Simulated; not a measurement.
Job for the program: R-B2PLYP/def2-TZVPPD on CH5N (SMILES CN). Files ending in .json are basis or fitting sets from the Basis Set Exchange.

Input:
```yaml
crystal:
  periodic: [false, false, false]
  atoms:
    - {symbol: C, position_ang: [-0.44688196, 0.59884804, 4.17042392]}
    - {symbol: N, position_ang: [0.66678419, -0.28666847, 3.83839880]}
    - {symbol: H, position_ang: [-0.06182706, 1.48413714, 4.67874462]}
    - {symbol: H, position_ang: [-1.11416140, 0.08972096, 4.86748953]}
    - {symbol: H, position_ang: [-1.04680518, 0.93566292, 3.31417207]}
    - {symbol: H, position_ang: [1.31705996, 0.16329607, 3.20624787]}
    - {symbol: H, position_ang: [0.34102999, -1.13081625, 3.38427963]}
basis:
  gaussian:
    orbitals: def2-TZVPPD.json
hamiltonian:
  xc: {name: B2PLYP}
magnetization: {spin_polarized: false}
correlation: {electrons: outside_noble_gas}
scf: {lower_state_search: off}
```

It printed:

```
Functional definition: B2PLYP
[...]
these checks for a lower state are left out or cut short: stability, starts, cluster_reference, orbital_swaps, neighbouring_geometries, increment
integrals: 0.17 GiB planned
903 factors; integrals over basis functions are off by at most 9.3e-4 eV
mean field: 0.55 GiB planned
mean field evaluation 1: about -2599.4438 eV, gradient 4.5e1 eV
mean field evaluation 2: about -2599.4429 eV, gradient 4.5e1 eV
mean field evaluation 4: about -2603.5894 eV, gradient 3.4e0 eV
mean field evaluation 8: about -2603.6124 eV, gradient 2.7e-2 eV
mean field -2603.61239196 eV, -95.6809906127 hartree, gradient 7.5e-6 eV, S^2 0.000000; 0 other end points of the search recorded, 0 dependent functions left out
2 core orbitals not correlated
reference -2603.61252634 eV, -95.6809955512 hartree; 7, 7 occupied and 150, 150 virtual orbitals, 903 factors
second order -13.24841634 eV of doubles, -0.00000000 eV of singles
Total energy: -2607.18959876 eV, -95.8124505377 hartree
Checks for a lower state left out: stability, starts, cluster_reference, orbital_swaps, neighbouring_geometries, increment
```

The run converged.

Cost: about 3 core-seconds (a rough figure).
